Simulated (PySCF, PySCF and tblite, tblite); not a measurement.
# C₅H₁₂: conformers and averaged spectra, part 3 of 4

PySCF and tblite. Atoms count from 0.

### 16 Single-point energy, conformer 1: PBE0/def2-TZVP in chloroform

The job: settings as JSON, then the geometry in Å.

```
{"job": {"xc": "PBE0", "basis": "def2-TZVP", "solvent": "chloroform", "kind": "sp"}, "charge": 0, "multiplicity": 1}
C      2.012362     0.235280    -0.486453
C      0.915111    -0.309631     0.414051
C     -0.493849    -0.273047    -0.184421
C     -1.481836    -0.999903     0.720964
C     -0.967575     1.148322    -0.469058
H      1.877687     1.306578    -0.701373
H      3.003536     0.118758    -0.022087
H      2.034700    -0.294866    -1.452423
H      0.907087     0.246260     1.369308
H      1.152729    -1.354421     0.679250
H     -0.456349    -0.816135    -1.148354
H     -1.556756    -0.498743     1.701007
H     -2.491498    -1.020691     0.281626
H     -1.172172    -2.040979     0.903373
H     -1.983202     1.150570    -0.894608
H     -0.311285     1.671445    -1.180660
H     -0.995685     1.743232     0.459948
```

What it wrote:

```text
coarse grid: 12872 points
cycle   1  E = -197.5468507659  dE =  1.315e-01  |g| = 4.309e-01  |ddm| = 2.615e+00
cycle   2  E = -197.5334205106  dE =  1.343e-02  |g| = 4.941e-01  |ddm| = 7.207e-01
cycle   3  E = -197.5976073652  dE = -6.419e-02  |g| = 2.897e-02  |ddm| = 4.073e-01
cycle   4  E = -197.5977108087  dE = -1.034e-04  |g| = 2.038e-02  |ddm| = 3.259e-02
cycle   5  E = -197.5978063816  dE = -9.557e-05  |g| = 2.578e-03  |ddm| = 1.332e-02
cycle   6  E = -197.5978078790  dE = -1.497e-06  |g| = 3.402e-04  |ddm| = 1.975e-03
final grid: 120504 points
cycle   7  E = -197.5854678927  dE = -8.475e-05  |g| = 8.514e-03  |ddm| = 7.267e-02
cycle   8  E = -197.5854619033  dE =  5.989e-06  |g| = 9.686e-03  |ddm| = 1.432e-02
cycle   9  E = -197.5854860649  dE = -2.416e-05  |g| = 5.159e-04  |ddm| = 7.328e-03
cycle  10  E = -197.5854861159  dE = -5.099e-08  |g| = 2.534e-04  |ddm| = 6.067e-04
cycle  11  E = -197.5854861305  dE = -1.460e-08  |g| = 4.174e-05  |ddm| = 1.816e-04
cycle  12  E = -197.5854861309  dE = -3.905e-10  |g| = 5.273e-06  |ddm| = 4.209e-05
converged SCF energy = -197.5854861309
```

Run time: 12 s. Hardware: 1 thread of Intel Xeon Platinum 8488C, shared host; peak memory 0.88 GiB.

Key values: HOMO -8.65 eV, LUMO 1.30 eV; dipole 0.11 D.

### 17 Shieldings, conformer 2: PBE0/pcSseg-1 in chloroform

The job: settings as JSON, then the geometry in Å.

```
{"job": {"xc": "PBE0", "basis": "pcSseg-1", "solvent": "chloroform", "kind": "nmr", "pop": false}, "charge": 0, "multiplicity": 1}
C      1.823117     0.239004    -0.152488
C      0.820824    -0.685349     0.524510
C     -0.659499    -0.369890     0.268039
C     -1.065198     0.997328     0.809689
C     -1.039207    -0.514219    -1.202530
H      2.855107    -0.060971     0.085541
H      1.723956     0.221703    -1.249005
H      1.704761     1.284048     0.174223
H      0.995696    -0.669909     1.614597
H      1.015336    -1.724453     0.205280
H     -1.234720    -1.128174     0.830107
H     -0.798210     1.105413     1.873010
H     -0.573060     1.814054     0.257070
H     -2.151584     1.153079     0.719230
H     -0.550477     0.252835    -1.823994
H     -2.125196    -0.402831    -1.344520
H     -0.748645    -1.499638    -1.598670
```

What it wrote:

```text
coarse grid: 12872 points
cycle   1  E = -197.4099681856  dE =  1.416e-01  |g| = 4.098e-01  |ddm| = 3.272e+00
cycle   2  E = -197.3978704535  dE =  1.210e-02  |g| = 4.729e-01  |ddm| = 7.578e-01
cycle   3  E = -197.4570814346  dE = -5.921e-02  |g| = 2.706e-02  |ddm| = 4.101e-01
cycle   4  E = -197.4572009986  dE = -1.196e-04  |g| = 1.386e-02  |ddm| = 3.336e-02
cycle   5  E = -197.4572429308  dE = -4.193e-05  |g| = 3.563e-03  |ddm| = 1.217e-02
cycle   6  E = -197.4572459017  dE = -2.971e-06  |g| = 2.531e-04  |ddm| = 3.078e-03
final grid: 120504 points
cycle   7  E = -197.4889011764  dE = -3.795e-05  |g| = 8.460e-03  |ddm| = 2.703e-02
cycle   8  E = -197.4888941646  dE =  7.012e-06  |g| = 9.985e-03  |ddm| = 1.518e-02
cycle   9  E = -197.4889200958  dE = -2.593e-05  |g| = 3.976e-04  |ddm| = 8.251e-03
cycle  10  E = -197.4889201258  dE = -3.002e-08  |g| = 1.615e-04  |ddm| = 4.646e-04
cycle  11  E = -197.4889201316  dE = -5.814e-09  |g| = 3.772e-05  |ddm| = 1.353e-04
cycle  12  E = -197.4889201319  dE = -3.354e-10  |g| = 3.471e-06  |ddm| = 3.854e-05
converged SCF energy = -197.4889201319

GIAO shielding tensors (ppm)
atom      isotropic    diamagn.    paramagn.     s11        s22        s33       span
  0 C      177.668     247.617     -69.949    172.937    174.504    185.564     12.627
  1 C      152.790     247.040     -94.250    140.526    148.408    169.436     28.909
  2 C      155.697     245.027     -89.329    150.679    155.298    161.115     10.437
  3 C      163.746     248.038     -84.291    144.725    159.476    187.038     42.313
  4 C      163.791     248.034     -84.242    144.668    159.538    187.168     42.500
  5 H       30.457      28.472       1.984     25.899     27.557     37.914     12.015
  6 H       30.424      30.466      -0.042     25.369     29.893     36.011     10.642
  7 H       30.416      30.463      -0.047     25.356     29.894     35.999     10.642
  8 H       29.899      31.300      -1.401     25.273     28.635     35.788     10.516
  9 H       29.898      31.296      -1.398     25.273     28.635     35.785     10.512
 10 H       29.615      31.862      -2.247     26.311     26.942     35.593      9.282
 11 H       30.442      30.305       0.137     26.154     27.820     37.352     11.198
 12 H       30.285      30.998      -0.713     26.459     29.604     34.793      8.334
 13 H       30.297      29.846       0.451     26.031     28.037     36.823     10.791
 14 H       30.301      31.006      -0.705     26.487     29.598     34.819      8.333
 15 H       30.305      29.853       0.452     26.042     28.033     36.839     10.797
 16 H       30.458      30.322       0.136     26.162     27.850     37.362     11.200
```

Run time: 11 s. Hardware: 1 thread of Intel Xeon Platinum 8488C, shared host; peak memory 0.84 GiB.

Key values: HOMO -8.70 eV, LUMO 1.47 eV; dipole 0.10 D.

### 18 Single-point energy, conformer 2: PBE0/def2-TZVP in chloroform

The job, as its differences from that of step 17:

```diff
@@ -1,2 +1,2 @@
-{"job": {"xc": "PBE0", "basis": "pcSseg-1", "solvent": "chloroform", "kind": "nmr", "pop": false}, "charge": 0, "multiplicity": 1}
+{"job": {"xc": "PBE0", "basis": "def2-TZVP", "solvent": "chloroform", "kind": "sp"}, "charge": 0, "multiplicity": 1}
 C      1.823117     0.239004    -0.152488
```

What it wrote:

```text
coarse grid: 12872 points
cycle   1  E = -197.5451167703  dE =  1.287e-01  |g| = 4.340e-01  |ddm| = 2.628e+00
cycle   2  E = -197.5288779163  dE =  1.624e-02  |g| = 5.081e-01  |ddm| = 7.267e-01
cycle   3  E = -197.5963203274  dE = -6.744e-02  |g| = 3.242e-02  |ddm| = 4.126e-01
cycle   4  E = -197.5964896190  dE = -1.693e-04  |g| = 1.852e-02  |ddm| = 3.551e-02
cycle   5  E = -197.5965657821  dE = -7.616e-05  |g| = 3.951e-03  |ddm| = 1.286e-02
cycle   6  E = -197.5965694073  dE = -3.625e-06  |g| = 3.871e-04  |ddm| = 2.846e-03
final grid: 120504 points
cycle   7  E = -197.5839848223  dE = -8.553e-05  |g| = 8.580e-03  |ddm| = 8.291e-02
cycle   8  E = -197.5839781538  dE =  6.668e-06  |g| = 9.914e-03  |ddm| = 1.490e-02
cycle   9  E = -197.5840032371  dE = -2.508e-05  |g| = 5.567e-04  |ddm| = 7.349e-03
cycle  10  E = -197.5840033020  dE = -6.495e-08  |g| = 2.269e-04  |ddm| = 7.323e-04
cycle  11  E = -197.5840033131  dE = -1.108e-08  |g| = 6.194e-05  |ddm| = 1.858e-04
cycle  12  E = -197.5840033140  dE = -8.884e-10  |g| = 6.388e-06  |ddm| = 5.465e-05
converged SCF energy = -197.5840033140
```

Run time: 12 s. Hardware: 1 thread of Intel Xeon Platinum 8488C, shared host; peak memory 0.87 GiB.

Key values: HOMO -8.65 eV, LUMO 1.19 eV; dipole 0.18 D.

### 19 Averages: properties at PBE0/pcSseg-1 in chloroform

The job: settings as JSON, then the geometry in Å.

```
{"job": {"study": "conf", "smiles": "CCC(C)C", "search": {"seed": 7399, "n_embed": 90, "ff_keep": 14, "window": 4.0, "nmax": 5, "temps": [250, 273.15, 298.15, 323.15, 373.15], "t_ref": 298.15, "order": 0.002, "geom": true}, "level": {"nmr": {"xc": "PBE0", "basis": "pcSseg-1", "solvent": "chloroform"}, "sp": {"xc": "PBE0", "basis": "def2-TZVP", "solvent": "chloroform"}}, "kind": "conf"}, "charge": 0, "multiplicity": 1}
C      2.012362     0.235280    -0.486453
C      0.915111    -0.309631     0.414051
C     -0.493849    -0.273047    -0.184421
C     -1.481836    -0.999903     0.720964
C     -0.967575     1.148322    -0.469058
H      1.877687     1.306578    -0.701373
H      3.003536     0.118758    -0.022087
H      2.034700    -0.294866    -1.452423
H      0.907087     0.246260     1.369308
H      1.152729    -1.354421     0.679250
H     -0.456349    -0.816135    -1.148354
H     -1.556756    -0.498743     1.701007
H     -2.491498    -1.020691     0.281626
H     -1.172172    -2.040979     0.903373
H     -1.983202     1.150570    -0.894608
H     -0.311285     1.671445    -1.180660
H     -0.995685     1.743232     0.459948
```

What it wrote:

```text
conformer  sym    E(xTB)   E(DFT)   G(298.15 K)  weight  dipole/D
    1     C1      0.000    0.000    0.000   0.9072    0.114
    2     Cs      0.637    0.768    1.351   0.0928    0.178

mean shielding (ppm) by class
class atoms           250 K   273.15 K   298.15 K   323.15 K   373.15 K
  0 C  0            171.073    171.146    171.219    171.288    171.409
  1 C  1            150.699    150.722    150.745    150.766    150.805
  2 C  2            152.762    152.794    152.827    152.857    152.911
  3 C  3,4          161.324    161.351    161.378    161.404    161.449
  4 H  5,6,7         30.298     30.299     30.301     30.302     30.305
  5 H  8,9           30.206     30.202     30.199     30.196      30.19
  6 H  10             30.08     30.075      30.07     30.065     30.056
  7 H  11,12,13      30.354     30.354     30.354     30.354     30.354
```

Run time: 45 s. Hardware: 1 thread of Intel Xeon Platinum 8488C, shared host. This counts the runs that the step sums up.

Against the first level, at 298 K (shifts, ppm; largest changes first):

| atoms | PBE0/pcSseg-1 | PBE0/pcSseg-1 in chloroform | change |
| --- | --- | --- | --- |
| C2 | 31.7 | 32.3 | +0.6 |
| C1 | 34.0 | 34.4 | +0.4 |
| C0 | 13.7 | 13.9 | +0.2 |
| C3, C4 | 23.6 | 23.8 | +0.2 |
| H10 | 1.17 | 1.18 | +0.01 |
| H11, H12, H13 and 3 more | 0.90 | 0.89 | -0.01 |
| H5, H6, H7 | 0.95 | 0.95 | -0.01 |
| H8, H9 | 1.05 | 1.05 | -0.00 |

Weights: from PBE0/def2-TZVP energies 1: 91 %, 2: 9 %; from PBE0/def2-TZVP in chloroform energies 1: 91 %, 2: 9 % (with a dispersion term where the level has one and the same thermal terms, so they don't follow from the SCF energies alone). Times: 50 s and 45 s.

### 20 Shieldings, conformer 1: PBE0/pcSseg-1 in acetone

The job: settings as JSON, then the geometry in Å.

```
{"job": {"xc": "PBE0", "basis": "pcSseg-1", "solvent": "acetone", "kind": "nmr", "pop": false}, "charge": 0, "multiplicity": 1}
C      2.012362     0.235280    -0.486453
C      0.915111    -0.309631     0.414051
C     -0.493849    -0.273047    -0.184421
C     -1.481836    -0.999903     0.720964
C     -0.967575     1.148322    -0.469058
H      1.877687     1.306578    -0.701373
H      3.003536     0.118758    -0.022087
H      2.034700    -0.294866    -1.452423
H      0.907087     0.246260     1.369308
H      1.152729    -1.354421     0.679250
H     -0.456349    -0.816135    -1.148354
H     -1.556756    -0.498743     1.701007
H     -2.491498    -1.020691     0.281626
H     -1.172172    -2.040979     0.903373
H     -1.983202     1.150570    -0.894608
H     -0.311285     1.671445    -1.180660
H     -0.995685     1.743232     0.459948
```

What it wrote:

```text
coarse grid: 12872 points
cycle   1  E = -197.4121568475  dE =  1.438e-01  |g| = 4.054e-01  |ddm| = 3.276e+00
cycle   2  E = -197.4032252805  dE =  8.932e-03  |g| = 4.553e-01  |ddm| = 7.413e-01
cycle   3  E = -197.4584903470  dE = -5.527e-02  |g| = 2.301e-02  |ddm| = 3.923e-01
cycle   4  E = -197.4585589992  dE = -6.865e-05  |g| = 1.508e-02  |ddm| = 2.994e-02
cycle   5  E = -197.4586113700  dE = -5.237e-05  |g| = 2.344e-03  |ddm| = 1.232e-02
cycle   6  E = -197.4586126301  dE = -1.260e-06  |g| = 1.973e-04  |ddm| = 1.891e-03
final grid: 120504 points
cycle   7  E = -197.4903752524  dE = -3.750e-05  |g| = 8.424e-03  |ddm| = 2.791e-02
cycle   8  E = -197.4903692366  dE =  6.016e-06  |g| = 9.749e-03  |ddm| = 1.525e-02
cycle   9  E = -197.4903942077  dE = -2.497e-05  |g| = 3.750e-04  |ddm| = 8.146e-03
cycle  10  E = -197.4903942336  dE = -2.596e-08  |g| = 1.689e-04  |ddm| = 4.137e-04
cycle  11  E = -197.4903942403  dE = -6.644e-09  |g| = 2.392e-05  |ddm| = 1.350e-04
cycle  12  E = -197.4903942404  dE = -1.314e-10  |g| = 2.903e-06  |ddm| = 2.435e-05
converged SCF energy = -197.4903942404

GIAO shielding tensors (ppm)
atom      isotropic    diamagn.    paramagn.     s11        s22        s33       span
  0 C      170.743     246.542     -75.799    158.086    168.406    185.739     27.653
  1 C      150.656     248.171     -97.516    138.195    142.947    170.825     32.630
  2 C      152.590     245.710     -93.120    143.039    153.392    161.339     18.300
  3 C      158.848     247.352     -88.504    138.807    150.940    186.796     47.988
  4 C      163.813     248.515     -84.702    148.097    157.872    185.470     37.373
  5 H       30.120      30.160      -0.040     25.275     29.705     35.381     10.105
  6 H       30.163      28.167       1.996     25.535     27.396     37.557     12.023
  7 H       30.563      29.760       0.803     26.447     28.360     36.883     10.437
  8 H       30.503      32.138      -1.635     26.504     30.225     34.780      8.276
  9 H       29.944      31.964      -2.021     24.547     30.135     35.149     10.602
 10 H       30.106      32.738      -2.633     26.975     28.303     35.039      8.064
 11 H       30.568      30.302       0.267     27.417     28.500     35.788      8.372
 12 H       30.179      29.621       0.559     25.876     27.739     36.923     11.046
 13 H       30.215      30.008       0.207     25.929     27.940     36.776     10.847
 14 H       30.328      30.255       0.073     26.147     27.920     36.917     10.770
 15 H       29.868      31.062      -1.194     24.692     29.221     35.692     11.000
 16 H       30.940      30.951      -0.011     27.892     28.375     36.553      8.661
```

Run time: 11 s. Hardware: 1 thread of Intel Xeon Platinum 8488C, shared host; peak memory 0.84 GiB.

Key values: HOMO -8.69 eV, LUMO 1.61 eV; dipole 0.09 D.

### 21 Single-point energy, conformer 1: PBE0/def2-TZVP in acetone

The job, as its differences from that of step 20:

```diff
@@ -1,2 +1,2 @@
-{"job": {"xc": "PBE0", "basis": "pcSseg-1", "solvent": "acetone", "kind": "nmr", "pop": false}, "charge": 0, "multiplicity": 1}
+{"job": {"xc": "PBE0", "basis": "def2-TZVP", "solvent": "acetone", "kind": "sp"}, "charge": 0, "multiplicity": 1}
 C      2.012362     0.235280    -0.486453
```

What it wrote:

```text
coarse grid: 12872 points
cycle   1  E = -197.5476355174  dE =  1.308e-01  |g| = 4.292e-01  |ddm| = 2.615e+00
cycle   2  E = -197.5353840455  dE =  1.225e-02  |g| = 4.880e-01  |ddm| = 7.092e-01
cycle   3  E = -197.5979589247  dE = -6.257e-02  |g| = 2.734e-02  |ddm| = 3.970e-01
cycle   4  E = -197.5980477746  dE = -8.885e-05  |g| = 1.956e-02  |ddm| = 3.052e-02
cycle   5  E = -197.5981356743  dE = -8.790e-05  |g| = 2.490e-03  |ddm| = 1.273e-02
cycle   6  E = -197.5981370744  dE = -1.400e-06  |g| = 3.040e-04  |ddm| = 1.835e-03
final grid: 120504 points
cycle   7  E = -197.5857920628  dE = -8.488e-05  |g| = 8.497e-03  |ddm| = 7.266e-02
cycle   8  E = -197.5857864481  dE =  5.615e-06  |g| = 9.603e-03  |ddm| = 1.425e-02
cycle   9  E = -197.5858101944  dE = -2.375e-05  |g| = 4.856e-04  |ddm| = 7.219e-03
cycle  10  E = -197.5858102383  dE = -4.395e-08  |g| = 2.485e-04  |ddm| = 5.838e-04
cycle  11  E = -197.5858102524  dE = -1.406e-08  |g| = 4.038e-05  |ddm| = 1.818e-04
cycle  12  E = -197.5858102528  dE = -3.668e-10  |g| = 4.662e-06  |ddm| = 4.308e-05
converged SCF energy = -197.5858102528
```

Run time: 11 s. Hardware: 1 thread of Intel Xeon Platinum 8488C, shared host; peak memory 0.87 GiB.

In short: HOMO -8.63 eV, LUMO 1.33 eV; dipole 0.12 D.

### 22 Shieldings, conformer 2: PBE0/pcSseg-1 in acetone

The job: settings as JSON, then the geometry in Å.

```
{"job": {"xc": "PBE0", "basis": "pcSseg-1", "solvent": "acetone", "kind": "nmr", "pop": false}, "charge": 0, "multiplicity": 1}
C      1.823117     0.239004    -0.152488
C      0.820824    -0.685349     0.524510
C     -0.659499    -0.369890     0.268039
C     -1.065198     0.997328     0.809689
C     -1.039207    -0.514219    -1.202530
H      2.855107    -0.060971     0.085541
H      1.723956     0.221703    -1.249005
H      1.704761     1.284048     0.174223
H      0.995696    -0.669909     1.614597
H      1.015336    -1.724453     0.205280
H     -1.234720    -1.128174     0.830107
H     -0.798210     1.105413     1.873010
H     -0.573060     1.814054     0.257070
H     -2.151584     1.153079     0.719230
H     -0.550477     0.252835    -1.823994
H     -2.125196    -0.402831    -1.344520
H     -0.748645    -1.499638    -1.598670
```

What it wrote:

```text
coarse grid: 12872 points
cycle   1  E = -197.4105721713  dE =  1.411e-01  |g| = 4.083e-01  |ddm| = 3.272e+00
cycle   2  E = -197.3994508042  dE =  1.112e-02  |g| = 4.674e-01  |ddm| = 7.475e-01
cycle   3  E = -197.4573222272  dE = -5.787e-02  |g| = 2.573e-02  |ddm| = 4.016e-01
cycle   4  E = -197.4574284444  dE = -1.062e-04  |g| = 1.344e-02  |ddm| = 3.148e-02
cycle   5  E = -197.4574679074  dE = -3.946e-05  |g| = 3.459e-03  |ddm| = 1.172e-02
cycle   6  E = -197.4574707065  dE = -2.799e-06  |g| = 2.185e-04  |ddm| = 2.867e-03
final grid: 120504 points
cycle   7  E = -197.4891224312  dE = -3.808e-05  |g| = 8.440e-03  |ddm| = 2.703e-02
cycle   8  E = -197.4891157951  dE =  6.636e-06  |g| = 9.899e-03  |ddm| = 1.509e-02
cycle   9  E = -197.4891413042  dE = -2.551e-05  |g| = 3.717e-04  |ddm| = 8.120e-03
cycle  10  E = -197.4891413297  dE = -2.553e-08  |g| = 1.610e-04  |ddm| = 4.355e-04
cycle  11  E = -197.4891413356  dE = -5.814e-09  |g| = 3.611e-05  |ddm| = 1.349e-04
cycle  12  E = -197.4891413359  dE = -3.100e-10  |g| = 3.105e-06  |ddm| = 3.642e-05
converged SCF energy = -197.4891413359

GIAO shielding tensors (ppm)
atom      isotropic    diamagn.    paramagn.     s11        s22        s33       span
  0 C      177.827     247.694     -69.867    173.059    174.669    185.753     12.694
  1 C      152.909     247.077     -94.167    140.663    148.462    169.603     28.940
  2 C      155.735     244.983     -89.248    150.693    155.347    161.164     10.471
  3 C      163.931     248.139     -84.208    144.890    159.648    187.255     42.365
  4 C      163.975     248.134     -84.159    144.832    159.708    187.384     42.551
  5 H       30.458      28.477       1.981     25.893     27.555     37.926     12.032
  6 H       30.416      30.471      -0.055     25.353     29.884     36.011     10.657
  7 H       30.408      30.468      -0.060     25.340     29.885     35.998     10.658
  8 H       29.893      31.301      -1.409     25.262     28.627     35.789     10.527
  9 H       29.891      31.297      -1.406     25.262     28.627     35.785     10.523
 10 H       29.609      31.859      -2.250     26.303     26.931     35.592      9.289
 11 H       30.438      30.313       0.125     26.141     27.815     37.357     11.215
 12 H       30.276      31.005      -0.729     26.444     29.595     34.790      8.346
 13 H       30.295      29.853       0.441     26.022     28.034     36.829     10.808
 14 H       30.293      31.013      -0.721     26.472     29.589     34.817      8.345
 15 H       30.302      29.860       0.443     26.032     28.030     36.845     10.813
 16 H       30.453      30.330       0.123     26.149     27.845     37.366     11.218
```

Wall time 11 s (1 thread of Intel Xeon Platinum 8488C, shared host); peak memory 0.84 GiB.

Key values: HOMO -8.69 eV, LUMO 1.49 eV; dipole 0.10 D.

### 23 Single-point energy, conformer 2: PBE0/def2-TZVP in acetone

The job, as its differences from that of step 22:

```diff
@@ -1,2 +1,2 @@
-{"job": {"xc": "PBE0", "basis": "pcSseg-1", "solvent": "acetone", "kind": "nmr", "pop": false}, "charge": 0, "multiplicity": 1}
+{"job": {"xc": "PBE0", "basis": "def2-TZVP", "solvent": "acetone", "kind": "sp"}, "charge": 0, "multiplicity": 1}
 C      1.823117     0.239004    -0.152488
```

What it wrote:

```text
coarse grid: 12872 points
cycle   1  E = -197.5458912010  dE =  1.280e-01  |g| = 4.323e-01  |ddm| = 2.627e+00
cycle   2  E = -197.5308930550  dE =  1.500e-02  |g| = 5.017e-01  |ddm| = 7.155e-01
cycle   3  E = -197.5966707707  dE = -6.578e-02  |g| = 3.069e-02  |ddm| = 4.021e-01
cycle   4  E = -197.5968190773  dE = -1.483e-04  |g| = 1.788e-02  |ddm| = 3.319e-02
cycle   5  E = -197.5968899238  dE = -7.085e-05  |g| = 3.813e-03  |ddm| = 1.238e-02
cycle   6  E = -197.5968932981  dE = -3.374e-06  |g| = 3.364e-04  |ddm| = 2.653e-03
final grid: 120504 points
cycle   7  E = -197.5843031264  dE = -8.568e-05  |g| = 8.567e-03  |ddm| = 8.290e-02
cycle   8  E = -197.5842967955  dE =  6.331e-06  |g| = 9.843e-03  |ddm| = 1.496e-02
cycle   9  E = -197.5843215359  dE = -2.474e-05  |g| = 5.210e-04  |ddm| = 7.242e-03
cycle  10  E = -197.5843215918  dE = -5.590e-08  |g| = 2.238e-04  |ddm| = 7.065e-04
cycle  11  E = -197.5843216026  dE = -1.081e-08  |g| = 6.003e-05  |ddm| = 1.950e-04
cycle  12  E = -197.5843216034  dE = -8.399e-10  |g| = 5.566e-06  |ddm| = 5.679e-05
converged SCF energy = -197.5843216034
```

It took 11 s on 1 thread of Intel Xeon Platinum 8488C, shared host; peak memory 0.87 GiB.

In short: HOMO -8.63 eV, LUMO 1.22 eV; dipole 0.18 D.

[end of part 3 of 4]
